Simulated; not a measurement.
`C=C=C(F)CC` + NH₃ → `C=C=C(N)F` + `CC`  (substitution at a C–C bond)

Isolated molecules relaxed with PBE0-D4/def2-TZVP; ΔE leaves out vibrations. CCSD(T)/CBS is the MP2 limit (def2-TZVPP, def2-QZVPP) plus CCSD(T) − MP2 in def2-TZVPP, frozen cores. This one scheme is used for every species. Functionals use def2-TZVPP. B3LYP here is the variant with VWN-RPA as its local correlation; programs differ in this. Each species was taken in one conformer, which may not be the lowest.

`C=C=C(F)CC`:

Cartesian coordinates in Å:
```
C -0.936 2.338 -1.144
C -0.848 1.227 -0.475
C -0.734 0.098 0.164
F -1.501 -0.135 1.255
C 0.182 -1.028 -0.157
C 1.190 -1.305 0.952
H -1.630 2.448 -1.973
H -0.324 3.201 -0.895
H -0.428 -1.922 -0.336
H 0.692 -0.795 -1.094
H 0.684 -1.527 1.893
H 1.817 -2.160 0.695
H 1.839 -0.441 1.112
```

NH₃:

```xyz
4

N    -0.124   -0.096    0.234
H    -0.629    0.685   -0.167
H     0.821    0.222    0.413
H    -0.067   -0.811   -0.480
```

`C=C=C(N)F`:

```xyz
9

C    -1.279   -0.191    1.365
C    -0.582    0.029    0.289
C     0.128    0.167   -0.798
N     1.457   -0.154   -1.005
F    -0.438    0.624   -1.928
H    -1.477    0.594    2.092
H    -1.702   -1.170    1.584
H     1.985    0.601   -1.425
H     1.907   -0.500   -0.172
```

`CC`:

Cartesian coordinates in Å:
```
C 0.474 0.033 0.592
C -0.474 -0.033 -0.592
H 1.285 0.744 0.415
H -0.045 0.348 1.501
H 0.928 -0.940 0.795
H -1.285 -0.744 -0.415
H 0.045 -0.348 -1.501
H -0.928 0.940 -0.795
```

```tsv
level	ΔE (kJ/mol)
PBE-D4	15.2
PBE	12.3
PBE0	14.3
B3LYP	13.3
HF/def2-TZVPP	16.5
MP2/def2-TZVPP	27.6
HF/def2-QZVPP	17.0
MP2/CBS(def2)	30.2
```

**Question.** What does CCSD(T)/CBS give? (An estimate is asked.)

**Answer.** The program gave: +28.9 kJ/mol. The listed levels differ from it by -13.7, -16.6, -14.6, -15.6, -12.4, -1.3, -11.9, 1.3 kJ/mol.

Largest T1 diagnostic among the species: 0.012.

The D4 term adds +4.4 kJ/mol with B3LYP and +2.7 kJ/mol with PBE0; it sums over pairs of atoms, weighted by their polarisabilities, and B3LYP, whose exchange is more repulsive, gets the larger term. In def2-TZVPP, CCSD(T) changes the Hartree–Fock value by +9.8 kJ/mol (the triples alone add +0.7 kJ/mol) and MP2 changes it by +11.1 kJ/mol.

CCSD(T)/CBS has its own doubt, a few kJ/mol and more with outer-core shells, so smaller differences from it don't rank the levels.

Wall times of runs on species here (4 to 13 atoms): PBE0-D4/def2-TZVPP single point (4 runs), 0.46 to 3.5 s each on 2 to 4 threads; PBE-D4/def2-TZVPP single point (4 runs), 0.75 to 3.2 s each on 2 to 4 threads; PBE0-D4/def2-TZVP vibrational analysis (3 runs), 7.5 s to 2.5 min each on 2 threads; MP2/def2-QZVPP single point (2 runs), 31 to 40 s each on 2 to 4 threads; CCSD(T)/def2-TZVPP single point (4 runs), 1.6 s to 6.1 min each on 2 to 4 threads; CCSD(T)/def2-QZVPP single point (2 runs), 10 s to 4.8 min each on 2 threads. They ran on AMD EPYC 7R13 or Arm Neoverse V1 (where recorded). Some hosts were shared, so the times are rough. The program was a development build.
